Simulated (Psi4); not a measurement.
**One shape, several levels: doublet [N2H4]+**

We compute a comparison of 3 runs (UHF/3-21G, UB3LYP/6-31G*, UTPSSh/cc-pVTZ) of doublet [N2H4]+. 

The calculation is run with Psi4 1.11.

## 1. The structure to begin with

[N2H4]+ has 6 atoms, charge +1, and is taken as a doublet. As SMILES of the parent species, `NN`. The coordinates come from a PBE0-D4/def2-TZVP relaxation. This is one conformer, not always the lowest. That shape belongs to the parent species and isn't relaxed for this state.

Bond lengths: N1–N2 1.415 Å, N1–H3 1.014 Å, N1–H4 1.011 Å, N2–H5 1.014 Å, N2–H6 1.011 Å. Angles: N1–N2–H5 112.7°, N1–N2–H6 108.2°, N2–N1–H3 112.7°, N2–N1–H4 108.2°, H5–N2–H6 108.3°, H3–N1–H4 108.3°.

## 2. Energy and forces at UHF/3-21G (run 1)

Contents of h4n2.xyz:

```xyz
6
H4N2
N     -0.135100    -0.701700     0.195900
N      0.447300     0.583800     0.089900
H     -1.076200    -0.737600    -0.180500
H      0.438700    -1.352200    -0.322700
H      0.103900     1.104700    -0.709700
H      0.221500     1.102900     0.927100
```

Contents of h4n2.py:

```python
import psi4

psi4.set_memory('1600 MB')
psi4.set_num_threads(1)
psi4.set_output_file('h4n2.out', False)

with open('h4n2.xyz') as f:
    atoms = ''.join(f.readlines()[2:])
mol = psi4.geometry('1 2\n' + atoms + 'symmetry c1\nno_reorient\nno_com')

psi4.set_options({
    'basis': '3-21G',
    'reference': 'uhf',
    'puream': True,
    'e_convergence': 1e-09,
    'd_convergence': 1e-08,
    'scf_type': 'pk',
    'maxiter': 200,
})

E, wfn = psi4.gradient("hf", return_wfn=True)
psi4.oeprop(wfn, "MAYER_INDICES", "DIPOLE", "MULLIKEN_CHARGES", title="HF")
print('gradient / Eh bohr^-1')
print(E.np.round(6))
print(f'energy = {wfn.energy():.10f} Eh')
```

The run is started by

```
$ python h4n2.py
```

h4n2.out:

```text
[...]
  Running in c1 symmetry.
[...]
  Nuclear repulsion =   41.833711016275608
[...]
  Multiplicity = 2
[...]
  Nalpha       = 9
  Nbeta        = 8
[...]
    Number of basis functions: 26
[...]
   @UHF iter   1:  -110.16635590558366   -1.66746e-01   8.95694e-03 DIIS/ADIIS
[...]
   @UHF iter  17:  -110.21041927436016   -2.84217e-13   4.20434e-09 DIIS
[...]
   @S^2 Observed:                7.740534951E-01
[...]
    Orbital Energies [Eh]
    ---------------------
    Alpha Occupied:
       1A    -15.877169     2A    -15.877118     3A     -1.642667
       4A     -1.381316     5A     -1.032153     6A     -1.026058
       7A     -0.965524     8A     -0.805629     9A     -0.791581
    Alpha Virtual:
      10A     -0.012481    11A      0.010154    12A      0.069398
      13A      0.087887    14A      0.141093    15A      0.834297
      16A      0.838770    17A      0.920660    18A      0.952842
      19A      1.132074    20A      1.132087    21A      1.186529
      22A      1.220448    23A      1.245927    24A      1.311375
      25A      2.169095    26A      2.513137
[...]
  @UHF Final Energy:  -110.21041927436016
   => Energetics <=
    Nuclear Repulsion Energy =             41.8337110162756076
    One-Electron Energy =                -226.5045953519347393
    Two-Electron Energy =                  74.4604650612989758
    Total Energy =                       -110.2104192743601629
  UHF NO Occupations:
  HONO-2 :    7  A 1.9995527
  HONO-1 :    8  A 1.9889974
[...]
  -Total Gradient:
     Atom            X                  Y                   Z
    ------   -----------------  -----------------  -----------------
       1        0.006235341499     0.011154288466     0.036012349941
       2        0.029087155371    -0.024493064680    -0.003679108227
       3        0.004045298399    -0.003391940422     0.012937721528
       4       -0.014252805312     0.027414574736    -0.030098393760
       5        0.013298136510    -0.003156255302     0.002937573562
       6       -0.038413126467    -0.007527602798    -0.018110143045
[...]
 Multipole Moments:
 ------------------------------------------------------------------------------------
     Multipole            Electronic (a.u.)      Nuclear  (a.u.)        Total (a.u.)
 ------------------------------------------------------------------------------------
 L = 1.  Multiply by 2.5417464519 to convert [e a0] to [Debye]
 Dipole X            :         -4.0032483            3.5400240           -0.4632243
 Dipole Y            :          1.5118295           -1.3369812            0.1748483
 Dipole Z            :         -3.6646031            3.2405024           -0.4241007
 Magnitude           :                                                    0.6519280
[...]
  Mulliken Charges: (a.u.)
   Center  Symbol    Alpha    Beta     Spin     Total
       1     N     3.96415  3.43166  0.53249 -0.39581
       2     N     3.96414  3.43169  0.53245 -0.39583
       3     H     0.26824  0.30294 -0.03470  0.42882
       4     H     0.26761  0.26538  0.00223  0.46700
       5     H     0.26824  0.30294 -0.03470  0.42882
       6     H     0.26761  0.26538  0.00223  0.46700
   Total alpha =  9.00000, Total beta =  8.00000, Total charge =  1.00000
  Mayer Bond Indices:
[...]
```

The script printed:

```text
gradient / Eh bohr^-1
[[ 0.006235  0.011154  0.036012]
 [ 0.029087 -0.024493 -0.003679]
 [ 0.004045 -0.003392  0.012938]
 [-0.014253  0.027415 -0.030098]
 [ 0.013298 -0.003156  0.002938]
 [-0.038413 -0.007528 -0.01811 ]]
energy = -110.2104192744 Eh
```

It took 1.6 s on 1 thread of INTEL XEON PLATINUM 8581C at 2.10GHz (Emerald Rapids), shared host; peak memory 0.18 GiB.

## 3. Energy and forces at UB3LYP/6-31G(d) (Cartesian functions) (run 2)

Contents of job.py:

```python
import psi4

psi4.set_memory('1600 MB')
psi4.set_num_threads(1)
psi4.set_output_file('output.dat', False)

geom = psi4.geometry("""
1 2
N     -0.25530200    -1.32602082     0.37019735
N      0.84527450     1.10322211     0.16988638
H     -2.03372326    -1.39386199    -0.34109557
H      0.82902285    -2.55528767    -0.60981462
H      0.19634254     2.08758045    -1.34113863
H      0.41857434     2.08417894     1.75196509
units bohr
symmetry c1
""")

options = {'basis': '6-31G*', 'reference': 'uks', 'puream': False, 'e_convergence': 1e-09, 'd_convergence': 1e-08, 'scf_type': 'pk', 'dft_radial_points': 99, 'dft_spherical_points': 590, 'maxiter': 200}
psi4.set_options(options)

e, wfn = psi4.gradient('B3LYP', return_wfn=True)
psi4.oeprop(wfn, 'MAYER_INDICES', 'WIBERG_LOWDIN_INDICES', 'LOWDIN_CHARGES')
print('gradient / Eh bohr^-1')
print(e.np.round(6))
print(f'energy = {wfn.energy():.10f} Eh')
```

The run is started by

```
$ python job.py
```

output.dat, shortened:

```text
[...]
  Running in c1 symmetry.
[...]
  Nuclear repulsion =   41.833711011108598
[...]
  Multiplicity = 2
[...]
  Nalpha       = 9
  Nbeta        = 8
[...]
    Number of basis functions: 38
[...]
   @UKS iter   1:  -111.43724114532895    5.98249e-02   9.87647e-03 DIIS/ADIIS
[...]
   @UKS iter  14:  -111.49923726681966   -4.97380e-13   1.96792e-09 DIIS
[...]
   @S^2 Observed:                7.536271040E-01
[...]
  @UKS Final Energy:  -111.49923726681966
   => Energetics <=
    Nuclear Repulsion Energy =             41.8337110111085977
    One-Electron Energy =                -227.7103057225688758
    Two-Electron Energy =                  86.4761846683901894
    DFT Exchange-Correlation Energy =     -12.0988272237495664
    Empirical Dispersion Energy =           0.0000000000000000
    VV10 Nonlocal Energy =                  0.0000000000000000
    Total Energy =                       -111.4992372668196623
[...]
 Multipole Moments:
 ------------------------------------------------------------------------------------
     Multipole            Electronic (a.u.)      Nuclear  (a.u.)        Total (a.u.)
 ------------------------------------------------------------------------------------
 L = 1.  Multiply by 2.5417464519 to convert [e a0] to [Debye]
 Dipole X            :          0.1875989           -0.7676393           -0.5800404
 Dipole Y            :         -0.0707398            0.2898422            0.2191024
 Dipole Z            :          0.1716964           -0.7028019           -0.5311055
 Magnitude           :                                                    0.8164103
[...]
  -Total Gradient:
     Atom            X                  Y                   Z
    ------   -----------------  -----------------  -----------------
       1       -0.006997178374    -0.024480432633     0.018993372473
       2        0.026827769772     0.016997288528    -0.000852487438
       3        0.009999740019    -0.002557254606     0.015915550816
       4       -0.017324368588     0.028209167145    -0.018783463286
       5        0.015784710548    -0.007182799477     0.007695701973
       6       -0.028290684929    -0.010985950016    -0.022968686781
[...]
```

Standard output:

```text
gradient / Eh bohr^-1
[[-0.006997 -0.02448   0.018993]
 [ 0.026828  0.016997 -0.000852]
 [ 0.01     -0.002557  0.015916]
 [-0.017324  0.028209 -0.018783]
 [ 0.015785 -0.007183  0.007696]
 [-0.028291 -0.010986 -0.022969]]
energy = -111.4992372668 Eh
```

Wall time 12 s (1 thread of INTEL XEON PLATINUM 8581C at 2.10GHz (Emerald Rapids), shared host); peak memory 0.6 GiB.

## 4. Energy and gradient at UTPSSh/cc-pVTZ (run 3)

Contents of run.py:

```python
import psi4

psi4.set_memory(1600000000)
psi4.set_num_threads(1)
psi4.set_output_file('h4n2.out', False)

mol = psi4.geometry("""
1 2
N     -0.25530200    -1.32602082     0.37019735
N      0.84527450     1.10322211     0.16988638
H     -2.03372326    -1.39386199    -0.34109557
H      0.82902285    -2.55528767    -0.60981462
H      0.19634254     2.08758045    -1.34113863
H      0.41857434     2.08417894     1.75196509
units au
symmetry c1
no_reorient
no_com
""")

psi4.set_options({
    'basis': 'cc-pVTZ',
    'reference': 'uks',
    'puream': True,
    'e_convergence': 1e-09,
    'd_convergence': 1e-08,
    'scf_type': 'pk',
    'dft_radial_points': 99,
    'dft_spherical_points': 590,
    'maxiter': 200,
})

e_tot, wfn = psi4.gradient('TPSSH', return_wfn=True)
psi4.oeprop(wfn, 'WIBERG_LOWDIN_INDICES', 'MAYER_INDICES', 'DIPOLE')
print('gradient / Eh bohr^-1')
print(e_tot.np.round(6))
print(f'energy = {wfn.energy():.10f} Eh')
for k, v in sorted(psi4.core.scalar_variables().items()):
    print(f'{k:45s} {v:18.10f}')
```

The run is started by

```
$ python run.py
```

h4n2.out, shortened:

```text
[...]
  Running in c1 symmetry.
[...]
  Nuclear repulsion =   41.833711011108598
[...]
  Multiplicity = 2
[...]
  Nalpha       = 9
  Nbeta        = 8
[...]
    Number of basis functions: 116
[...]
   @UKS iter   1:  -111.46698254670588    2.89845e-02   4.12586e-03 DIIS/ADIIS
[...]
   @UKS iter  15:  -111.55415340029651   -1.17950e-12   1.90531e-09 DIIS
[...]
   @S^2 Observed:                7.545780377E-01
[...]
  @UKS Final Energy:  -111.55415340029651
   => Energetics <=
    Nuclear Repulsion Energy =             41.8337110111085977
    One-Electron Energy =                -227.8977175825100971
    Two-Electron Energy =                  88.0731558364449967
    DFT Exchange-Correlation Energy =     -13.5633026653400002
    Empirical Dispersion Energy =           0.0000000000000000
    VV10 Nonlocal Energy =                  0.0000000000000000
    Total Energy =                       -111.5541534002965136
[...]
  -Total Gradient:
     Atom            X                  Y                   Z
    ------   -----------------  -----------------  -----------------
       1       -0.005920682938    -0.022157702869     0.019368551432
       2        0.026304787752     0.014466989909    -0.000723881048
       3        0.007428717105    -0.003306648091     0.015342315485
       4       -0.015617391698     0.025964891107    -0.019096326993
       5        0.015513663682    -0.005361353407     0.005669165099
       6       -0.027709030446    -0.009606274335    -0.020560059904
[...]
 Multipole Moments:
 ------------------------------------------------------------------------------------
     Multipole            Electronic (a.u.)      Nuclear  (a.u.)        Total (a.u.)
 ------------------------------------------------------------------------------------
 L = 1.  Multiply by 2.5417464519 to convert [e a0] to [Debye]
 Dipole X            :         -3.8163257            3.5400240           -0.2763018
 Dipole Y            :          1.4414108           -1.3369812            0.1044295
 Dipole Z            :         -3.4935666            3.2405024           -0.2530642
 Magnitude           :                                                    0.3889597
[...]
```

The script printed:

```text
gradient / Eh bohr^-1
[[-0.005921 -0.022158  0.019369]
 [ 0.026305  0.014467 -0.000724]
 [ 0.007429 -0.003307  0.015342]
 [-0.015617  0.025965 -0.019096]
 [ 0.015514 -0.005361  0.005669]
 [-0.027709 -0.009606 -0.02056 ]]
energy = -111.5541534003 Eh
CURRENT ENERGY                                   -111.5541534003
CURRENT REFERENCE ENERGY                         -111.5541534003
DD SOLVATION ENERGY                                 0.0000000000
DFT FUNCTIONAL TOTAL ENERGY                      -111.5541534003
DFT TOTAL ENERGY                                 -111.5541534003
DFT VV10 ENERGY                                     0.0000000000
DFT XC ENERGY                                     -13.5633026653
GRID ELECTRONS ALPHA                                9.0000001586
GRID ELECTRONS BETA                                 8.0000001298
GRID ELECTRONS TOTAL                               17.0000002885
NUCLEAR REPULSION ENERGY                           41.8337110111
ONE-ELECTRON ENERGY                              -227.8977175825
PCM POLARIZATION ENERGY                             0.0000000000
PE ENERGY                                           0.0000000000
SCF ITERATION ENERGY                             -111.5541534003
SCF ITERATIONS                                     15.0000000000
SCF TOTAL ENERGY                                 -111.5541534003
TWO-ELECTRON ENERGY                                88.0731558364
XC GRID RADIAL POINTS                              99.0000000000
XC GRID SPHERICAL POINTS                          590.0000000000
XC GRID TOTAL POINTS                           335987.0000000000
```

Run time: 93 s. Hardware: 1 thread of INTEL XEON PLATINUM 8581C at 2.10GHz (Emerald Rapids), shared host; peak memory 0.72 GiB.

## 5. Overview of the runs

```tsv
run	level	Cartesian functions	properties	energy (Eh)	HOMO energy (eV)	LUMO energy (eV)	⟨S²⟩	wall time
1	UHF/3-21G	no	(mayer, dipole, mulliken)	-110.210419	-17.48	-7.78	0.774	1.6 s
2	UB3LYP/6-31G* (Cartesian functions)	yes	(mayer, wiberg, lowdin)	-111.499237	-15.05	-12.99	0.754	12 s
3	UTPSSh/cc-pVTZ	no	(wiberg, mayer, dipole)	-111.554153	-14.55	-13.26	0.755	93 s
```

## 6. What came out

| quantity | value |
| --- | --- |
| run 3: total energy | -111.55415 Eh |
| run 3: HOMO energy (highest over α and β) | -14.55 eV |
| run 3: LUMO energy (lowest over α and β) | -13.26 eV |
| run 3: ⟨S²⟩ | 0.755 |
| run 3: largest force on an atom | 1.842 eV/Å |

Totals of different functionals can't be ranked against each other. All runs together took 1.8 min, the longest 93 s.
